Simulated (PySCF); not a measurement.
# Solver options tried on CF

Do solver options change the result for CF, or only the number of cycles?

Method: method and basis as typed in the scripts; program: PySCF 2.14.0.

2 further runs of the same task are left out: 2 that didn't finish.

## 1. Starting geometry

CF: 2 atoms, charge 0, spin multiplicity 2.

Bond lengths: C1–F2 1.371 Å.

## 2. Base script

Contents of input.py:

```python
from pyscf import gto, scf, mcscf, mrpt

mol = gto.M(
    atom='C 0 0 0; F 0 0 1.371',
    basis='lanl2dz',
    charge=0,
    spin=1,
    verbose=4,
)
mf = scf.ROHF(mol)
mf.kernel()
mc = mcscf.CASSCF(mf, 6, 5)
mc.kernel()
mc.analyze()
mrpt.NEVPT(mc).kernel()
mf.dip_moment()
print('orbital energies (hartree):', mf.mo_energy[..., max(0, mol.nelec[1]-3):mol.nelec[0]+3].round(4))
```

On the command line:

```
$ python input.py
```

The log of this run is left out.

Base result: E(SCF) = -137.155883 Eh, 10 cycles, E(CAS) − E(SCF) = -0.06647 Eh, NEVPT2 = -0.10237 Eh, μ = 0.61 D (of the SCF density).

The bond length is a typed value, not an optimised one.

## 3. Convergence threshold 1e-13 hartree

Edit 1 changes convergence threshold: default → 1e-13 hartree.

Edit input.py of step 2 so:

```diff
@@ -10,2 +10,3 @@
 mf = scf.ROHF(mol)
+mf.conv_tol = 1e-13
 mf.kernel()
```

On the command line:

```
$ python input.py
```

Output:

```text
PySCF version 2.14.0

[INPUT] verbose = 4
[INPUT] num. atoms = 2
[INPUT] num. electrons = 15
[INPUT] charge = 0
[INPUT] spin (= nelec alpha-beta = 2S) = 1
[INPUT] symmetry False subgroup None
[INPUT] Mole.unit = angstrom
[INPUT] Symbol           X                Y                Z      unit          X                Y                Z       unit  Magmom
[INPUT]  1 C      0.000000000000   0.000000000000   0.000000000000 AA    0.000000000000   0.000000000000   0.000000000000 Bohr   0.0
[INPUT]  2 F      0.000000000000   0.000000000000   1.371000000000 AA    0.000000000000   0.000000000000   2.590814516779 Bohr   0.0

nuclear repulsion = 20.8428660756236
number of shells = 10
number of NR pGTOs = 50
number of NR cGTOs = 18
basis = lanl2dz
ecp = {}

******** <class 'pyscf.scf.rohf.ROHF'> ********
method = ROHF
initial guess = minao
damping factor = 0
level_shift factor = 0
DIIS = <class 'pyscf.scf.diis.CDIIS'>
diis_start_cycle = 1
diis_space = 8
diis_damp = 0
SCF conv_tol = 1e-13
SCF conv_tol_grad = None
SCF max_cycles = 50
direct_scf = True
direct_scf_tol = 1e-13
num. doubly occ = 7  num. singly occ = 1
Set gradient conv threshold to 3.16228e-07
init E= -136.968081341199

WARN: HOMO -0.0153482571799537 >= LUMO -0.0153482571799503

cycle= 1 E= -137.082526127195  delta_E= -0.114  |g|= 0.425  |ddm|= 1.11
  HOMO = -0.237256265147754  LUMO = -0.030435207447653  gap/eV = 5.62789
cycle= 2 E= -137.124460235135  delta_E= -0.0419  |g|= 0.365  |ddm|= 0.587
  HOMO = -0.17177818745684  LUMO = 0.0224945551973681  gap/eV = 5.28643
cycle= 3 E= -137.154653289601  delta_E= -0.0302  |g|= 0.0442  |ddm|= 0.186
  HOMO = -0.144912460113198  LUMO = 0.0458487720280063  gap/eV = 5.19088
cycle= 4 E= -137.15568907731  delta_E= -0.00104  |g|= 0.0137  |ddm|= 0.0506
  HOMO = -0.144818946962168  LUMO = 0.0463991757175592  gap/eV = 5.20331
cycle= 5 E= -137.15587501806  delta_E= -0.000186  |g|= 0.00288  |ddm|= 0.0317
  HOMO = -0.144591343308372  LUMO = 0.0462042594280723  gap/eV = 5.19181
cycle= 6 E= -137.155882392617  delta_E= -7.37e-06  |g|= 0.00104  |ddm|= 0.00509
  HOMO = -0.144963061448466  LUMO = 0.0461634814885632  gap/eV = 5.20082
cycle= 7 E= -137.155883144715  delta_E= -7.52e-07  |g|= 0.000201  |ddm|= 0.00149
  HOMO = -0.144883349986729  LUMO = 0.0461614928236544  gap/eV = 5.19859
cycle= 8 E= -137.155883177475  delta_E= -3.28e-08  |g|= 3.46e-05  |ddm|= 0.000347
  HOMO = -0.144897704743584  LUMO = 0.0461632270057972  gap/eV = 5.19903
cycle= 9 E= -137.155883178493  delta_E= -1.02e-09  |g|= 9.37e-06  |ddm|= 6.79e-05
  HOMO = -0.144893955762914  LUMO = 0.0461630781424507  gap/eV = 5.19893
cycle= 10 E= -137.155883178547  delta_E= -5.45e-11  |g|= 7.37e-07  |ddm|= 1.21e-05
  HOMO = -0.144893957388325  LUMO = 0.0461630368702313  gap/eV = 5.19893
cycle= 11 E= -137.155883178548  delta_E= -3.98e-13  |g|= 6.44e-08  |ddm|= 1.08e-06
  HOMO = -0.14489394259436  LUMO = 0.046163048705957  gap/eV = 5.19893
cycle= 12 E= -137.155883178548  delta_E= 2.84e-14  |g|= 1.16e-08  |ddm|= 9.32e-08
  HOMO = -0.144893942329746  LUMO = 0.0461630489189542  gap/eV = 5.19893
Extra cycle  E= -137.155883178548  delta_E= 1.14e-13  |g|= 5.73e-09  |ddm|= 1.08e-08
converged SCF energy = -137.155883178548

******** <class 'pyscf.mcscf.mc1step.CASSCF'> ********
CAS (3e+2e, 6o), ncore = 5, nvir = 7
max_cycle_macro = 50
max_cycle_micro = 4
conv_tol = 1e-07
conv_tol_grad = None
orbital rotation max_stepsize = 0.02
orbital rotation threshold for CI restart = 0.01
augmented hessian ah_max_cycle = 30
augmented hessian ah_conv_tol = 1e-12
augmented hessian ah_linear dependence = 1e-14
augmented hessian ah_level shift = 1e-08
augmented hessian ah_start_tol = 2.5
augmented hessian ah_start_cycle = 3
augmented hessian ah_grad_trust_region = 3
kf_trust_region = 3
kf_interval = 4
ci_response_space = 4
ci_grad_trust_region = 3
with_dep4 0
natorb = False
canonicalization = True
sorting_mo_energy = False
ao2mo_level = 2
internal_rotation = False
******** <class 'pyscf.fci.direct_spin1.FCISolver'> ********
max. cycles = 50
conv_tol = 1e-08
davidson only = False
linear dependence = 1e-12
level shift = 0.001
max iter space = 12
nroots = 1
pspace_size = 400
spin = None
CASCI E = -137.170175135265  S^2 = 0.7500000
Set conv_tol_grad to 0.000316228
macro iter   1 ( 21 JK    4 micro), CASSCF E = -137.184678738732  dE = -1.45036035e-02  S^2 = 0.7500000
               |grad[o]|=0.0326  |grad[c]|=0.0203  |ddm|=0.0645  |maxRot[o]|=0.313
macro iter   2 ( 21 JK    4 micro), CASSCF E = -137.209854041799  dE = -2.51753031e-02  S^2 = 0.7500000
               |grad[o]|=0.0456  |grad[c]|=0.0344  |ddm|=0.0541  |maxRot[o]|=0.296
macro iter   3 ( 21 JK    4 micro), CASSCF E = -137.219378482300  dE = -9.52444050e-03  S^2 = 0.7500000
               |grad[o]|=0.0373  |grad[c]|=0.017  |ddm|=0.0153  |maxRot[o]|=0.273
macro iter   4 ( 21 JK    4 micro), CASSCF E = -137.221918773722  dE = -2.54029142e-03  S^2 = 0.7500000
               |grad[o]|=0.0174  |grad[c]|=0.00735  |ddm|=0.0122  |maxRot[o]|=0.315
macro iter   5 ( 14 JK    4 micro), CASSCF E = -137.222318549779  dE = -3.99776057e-04  S^2 = 0.7500000
               |grad[o]|=0.00718  |grad[c]|=0.00213  |ddm|=0.0122  |maxRot[o]|=0.127
macro iter   6 ( 12 JK    4 micro), CASSCF E = -137.222348474052  dE = -2.99242726e-05  S^2 = 0.7500000
               |grad[o]|=0.00181  |grad[c]|=0.000387  |ddm|=0.00217  |maxRot[o]|=0.0243
macro iter   7 (  5 JK    2 micro), CASSCF E = -137.222349147782  dE = -6.73729659e-07  S^2 = 0.7500000
               |grad[o]|=0.000307  |grad[c]|=9.71e-05  |ddm|=0.000203  |maxRot[o]|=0.00284
macro iter   8 (  3 JK    1 micro), CASSCF E = -137.222349153300  dE = -5.51821699e-09  S^2 = 0.7500000
               |grad[o]|=4.98e-05  |grad[c]|=4.19e-05  |ddm|=4.73e-05  |maxRot[o]|=0.000214
1-step CASSCF converged in   8 macro (118 JK  27 micro) steps
CASSCF canonicalization
Density matrix diagonal elements [1.96625722e+00 1.96669862e+00 9.98225423e-01 3.35291462e-02
 3.34675638e-02 1.82202541e-03]
CASSCF energy = -137.222349153300
CASCI E = -137.222349153300  E(CI) = -9.39379565345527  S^2 = 0.7500000
Natural occ [1.97184263e+00 1.96680319e+00 9.98532346e-01 3.33629878e-02
 2.79437385e-02 1.51510264e-03]
Natural orbital (expansion on meta-Lowdin AOs) in CAS space
               #1        #2        #3        #4        #5
0 C 1s           0.00000   0.00281   0.00000  -0.00095  -0.00000
0 C 2s           0.00000   0.05443  -0.00000   0.27453  -0.00000
0 C 3s           0.00000   0.08064   0.00000  -0.06508  -0.00000
0 C 2px          0.30553  -0.00000   0.17966   0.00000   0.75512
0 C 2py         -0.05721   0.00000   0.95949  -0.00000  -0.14139
0 C 2pz         -0.00000  -0.52460   0.00000   0.73235  -0.00000
0 C 3px         -0.00376   0.00000   0.00391   0.00000   0.05956
0 C 3py          0.00070   0.00000   0.02087  -0.00000  -0.01115
0 C 3pz          0.00000   0.07759   0.00000  -0.16028   0.00000
1 F 1s          -0.00000   0.00060  -0.00000   0.00064  -0.00000
1 F 2s          -0.00000  -0.10295   0.00000  -0.24947   0.00000
1 F 3s          -0.00000   0.02171   0.00000  -0.05982   0.00000
1 F 2px          0.93419  -0.00000  -0.03954  -0.00000  -0.25146
1 F 2py         -0.17492   0.00000  -0.21119   0.00000   0.04708
1 F 2pz          0.00000   0.83539  -0.00000   0.42636  -0.00000
1 F 3px          0.00772   0.00000  -0.00407   0.00000   0.57370
1 F 3py         -0.00145   0.00000  -0.02172  -0.00000  -0.10742
1 F 3pz          0.00000  -0.01915  -0.00000  -0.33284   0.00000
               #6
0 C 1s          -0.00000
0 C 2s           0.00000
0 C 3s          -0.00000
0 C 2px          0.00120
0 C 2py          0.00640
0 C 2pz          0.00000
0 C 3px          0.11771
0 C 3py          0.62868
0 C 3pz         -0.00000
1 F 1s           0.00000
1 F 2s          -0.00000
1 F 3s           0.00000
1 F 2px          0.00253
1 F 2py          0.01351
1 F 2pz          0.00000
1 F 3px          0.14145
1 F 3py          0.75543
1 F 3pz          0.00000
<mo_coeff-mcscf|mo_coeff-hf>  1      1        0.99999991
<mo_coeff-mcscf|mo_coeff-hf>  2      2        0.99999900
<mo_coeff-mcscf|mo_coeff-hf>  3      3        0.93781581
<mo_coeff-mcscf|mo_coeff-hf>  4      5        0.99994647
<mo_coeff-mcscf|mo_coeff-hf>  5      4        0.72952296
<mo_coeff-mcscf|mo_coeff-hf>  5      7       -0.68042312
<mo_coeff-mcscf|mo_coeff-hf>  6      6        0.99937762
<mo_coeff-mcscf|mo_coeff-hf>  7      4        0.62392502
<mo_coeff-mcscf|mo_coeff-hf>  7      7        0.70337432
<mo_coeff-mcscf|mo_coeff-hf>  8      8        0.99995830
<mo_coeff-mcscf|mo_coeff-hf>  9      9        0.78107270
<mo_coeff-mcscf|mo_coeff-hf>  9      16       0.61222416
<mo_coeff-mcscf|mo_coeff-hf>  10     10       0.58511841
<mo_coeff-mcscf|mo_coeff-hf>  10     13       0.66654196
<mo_coeff-mcscf|mo_coeff-hf>  11     11       0.68899627
<mo_coeff-mcscf|mo_coeff-hf>  11     15       0.72475555
<mo_coeff-mcscf|mo_coeff-hf>  12     10      -0.79220141
<mo_coeff-mcscf|mo_coeff-hf>  12     13       0.58138578
<mo_coeff-mcscf|mo_coeff-hf>  13     12       0.95853738
<mo_coeff-mcscf|mo_coeff-hf>  14     14       0.93903456
<mo_coeff-mcscf|mo_coeff-hf>  15     9       -0.57081969
<mo_coeff-mcscf|mo_coeff-hf>  15     16       0.77901057
<mo_coeff-mcscf|mo_coeff-hf>  16     11      -0.72476025
<mo_coeff-mcscf|mo_coeff-hf>  16     15       0.68898032
<mo_coeff-mcscf|mo_coeff-hf>  17     17       0.92161747
<mo_coeff-mcscf|mo_coeff-hf>  18     18       0.99359872
** Largest CI components **
  [alpha occ-orbitals] [beta occ-orbitals]            CI coefficient
  [0 1 2]              [0 1]                           0.980878564211
 ** Mulliken pop on meta-lowdin orthogonal AOs  **
 ** Mulliken pop  **
pop of  0 C 1s            1.99999
pop of  0 C 2s            1.82912
pop of  0 C 3s            0.01359
pop of  0 C 2px           0.23536
pop of  0 C 2py           1.01572
pop of  0 C 2pz           0.72278
pop of  0 C 3px           0.00018
pop of  0 C 3py           0.00156
pop of  0 C 3pz           0.01322
pop of  1 F 1s            2.00000
pop of  1 F 2s            1.85619
pop of  1 F 3s            0.00158
pop of  1 F 2px           1.78876
pop of  1 F 2py           1.94716
pop of  1 F 2pz           1.55871
pop of  1 F 3px           0.00936
pop of  1 F 3py           0.00172
pop of  1 F 3pz           0.00498
 ** Mulliken atomic charges  **
charge of    0C =      0.16846
charge of    1F =     -0.16846
Mulliken spin population analysis on meta-Lowdin AOs:
 ** Mulliken pop on meta-lowdin orthogonal AOs  **
 ** Mulliken pop  **
pop of  0 C 1s            0.00000
pop of  0 C 2s           -0.00048
pop of  0 C 3s            0.00018
pop of  0 C 2px           0.03691
pop of  0 C 2py           0.91882
pop of  0 C 2pz           0.01337
pop of  0 C 3px           0.00003
pop of  0 C 3py           0.00101
pop of  0 C 3pz           0.00044
pop of  1 F 1s           -0.00000
pop of  1 F 2s           -0.00085
pop of  1 F 3s            0.00005
pop of  1 F 2px          -0.00314
pop of  1 F 2py           0.04434
pop of  1 F 2pz          -0.01199
pop of  1 F 3px           0.00021
pop of  1 F 3py           0.00129
pop of  1 F 3pz          -0.00018
 ** Mulliken atomic charges  **
charge of    0C =      5.02973
charge of    1F =      8.97027
spop of 0 C 1s          0.00000
spop of 0 C 2s         -0.00048
spop of 0 C 3s          0.00018
spop of 0 C 2px         0.03691
spop of 0 C 2py         0.91882
spop of 0 C 2pz         0.01337
spop of 0 C 3px         0.00003
spop of 0 C 3py         0.00101
spop of 0 C 3pz         0.00044
spop of 1 F 1s         -0.00000
spop of 1 F 2s         -0.00085
spop of 1 F 3s          0.00005
spop of 1 F 2px        -0.00314
spop of 1 F 2py         0.04434
spop of 1 F 2pz        -0.01199
spop of 1 F 3px         0.00021
spop of 1 F 3py         0.00129
spop of 1 F 3pz        -0.00018
Mulliken atomic spins:
spin of  0C =      0.97027
spin of  1F =      0.02973

******** <class 'pyscf.mrpt.nevpt2.NEVPT'> ********
NEVPT2 (3e+2e, 6o), ncore = 5, nvir = 7
root = 0
Natural occ [1.97184263e+00 1.96680319e+00 9.98532346e-01 3.33629878e-02
 2.79437385e-02 1.51510264e-03]
Natural orbital (expansion on meta-Lowdin AOs) in CAS space
               #1        #2        #3        #4        #5
0 C 1s           0.00000   0.00281   0.00000  -0.00095  -0.00000
0 C 2s           0.00000   0.05443  -0.00000   0.27453  -0.00000
0 C 3s           0.00000   0.08064   0.00000  -0.06508  -0.00000
0 C 2px          0.30553  -0.00000   0.17966   0.00000   0.75512
0 C 2py         -0.05721   0.00000   0.95949  -0.00000  -0.14139
0 C 2pz         -0.00000  -0.52460   0.00000   0.73235  -0.00000
0 C 3px         -0.00376   0.00000   0.00391   0.00000   0.05956
0 C 3py          0.00070   0.00000   0.02087  -0.00000  -0.01115
0 C 3pz          0.00000   0.07759   0.00000  -0.16028   0.00000
1 F 1s          -0.00000   0.00060  -0.00000   0.00064  -0.00000
1 F 2s          -0.00000  -0.10295   0.00000  -0.24947   0.00000
1 F 3s          -0.00000   0.02171   0.00000  -0.05982   0.00000
1 F 2px          0.93419  -0.00000  -0.03954  -0.00000  -0.25146
1 F 2py         -0.17492   0.00000  -0.21119   0.00000   0.04708
1 F 2pz          0.00000   0.83539  -0.00000   0.42636  -0.00000
1 F 3px          0.00772   0.00000  -0.00407   0.00000   0.57370
1 F 3py         -0.00145   0.00000  -0.02172  -0.00000  -0.10742
1 F 3pz          0.00000  -0.01915  -0.00000  -0.33284   0.00000
               #6
0 C 1s          -0.00000
0 C 2s           0.00000
0 C 3s          -0.00000
0 C 2px          0.00120
0 C 2py          0.00640
0 C 2pz          0.00000
0 C 3px          0.11771
0 C 3py          0.62868
0 C 3pz         -0.00000
1 F 1s           0.00000
1 F 2s          -0.00000
1 F 3s           0.00000
1 F 2px          0.00253
1 F 2py          0.01351
1 F 2pz          0.00000
1 F 3px          0.14145
1 F 3py          0.75543
1 F 3pz          0.00000
<CAS-nat-orb|mo-hf>  6      6        0.99858393
<CAS-nat-orb|mo-hf>  7      4        0.62399681
<CAS-nat-orb|mo-hf>  7      7        0.70335411
<CAS-nat-orb|mo-hf>  8      8        0.99979609
<CAS-nat-orb|mo-hf>  9      10       0.58517235
<CAS-nat-orb|mo-hf>  9      13       0.66658134
<CAS-nat-orb|mo-hf>  10     9        0.77942055
<CAS-nat-orb|mo-hf>  10     16       0.61313180
<CAS-nat-orb|mo-hf>  11     11       0.68884634
<CAS-nat-orb|mo-hf>  11     15       0.72467502
Sr    (-1)',   E = -0.00249505857690
Si    (+1)',   E = -0.02001577255465
Sijrs (0)  ,   E = -0.01192786327749
Sijr  (+1) ,   E = -0.01435310256651
Srsi  (-1) ,   E = -0.00963964440780
Srs   (-2) ,   E = -0.00309474972008
Sij   (+2) ,   E = -0.00634656569054
Sir   (0)' ,   E = -0.03449378860919
Nevpt2 Energy = -0.102366545403163
Dipole moment(X, Y, Z, Debye):  0.00000,  0.00000, -0.61425
orbital energies (hartree): [-0.724  -0.7064 -0.5706 -0.1449  0.0462  0.2466  0.4418]
```

It took 4 s on 1 thread, shared host.

Outcome: E(SCF) = -137.155883 Eh (no change), 12 cycles, E(CAS) − E(SCF) = -0.06647 Eh, NEVPT2 = -0.10237 Eh, μ = 0.61 D (of the SCF density).

Natural occupations of the active orbitals: 1.97, 1.97, 1.00, 0.03, 0.03, 0.00. All lie within 0.1 of a whole number.

(Continued in part 2 of 4.)
